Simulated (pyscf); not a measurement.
HN=N–SiH₃ (SMILES N=N[SiH3]; here the cis form, with H and Si on the same side of N=N) + H• (SMILES [H]) → •N=NH (SMILES [N]=N) + SiH₄ (SMILES [SiH4]), a substitution at Si (doublet surface; N–Si broken, H–Si formed). Single points on ωB97X-D3(BJ)/def2-SVP structures (PySCF, gas phase). Energies in kJ/mol from the separated reactants.

Small-basis levels: PySCF, no dispersion term, spherical d functions. Open shells are spin-unrestricted. 

Question: Quick MP2/6-31G* single points give ΔE‡ = 50.2 kJ/mol and ΔE = -134.2 kJ/mol. What does ωB97M-D3(BJ)/def2-TZVP give, and how far is the quick result from it?

Answer: ωB97M-D3(BJ)/def2-TZVP gives ΔE‡ = 13.8 kJ/mol and ΔE = -193.2 kJ/mol. MP2/6-31G* lies 36.4 kJ/mol over it in the barrier and 59.1 kJ/mol over it in the reaction energy, so on this step it does not hold to within 12.6 kJ/mol. ωB97M-D3(BJ)/def2-TZVP has limits of its own. From the product side, N≡N + H• + SiH₄ lies, by one bond made or cut, 215.3 kJ/mol under this saddle at ωB97M-D3(BJ)/def2-TZVP. HN=N–SiH₃ lies 299.0 kJ/mol over its isomer H₂N–Si:–NH₂ [singlet] (electronic energy, ωB97M-D3(BJ)/def2-TZVP). One saddle was located; it need not be the lowest between these sides. The angle at the attacked Si is 174°.
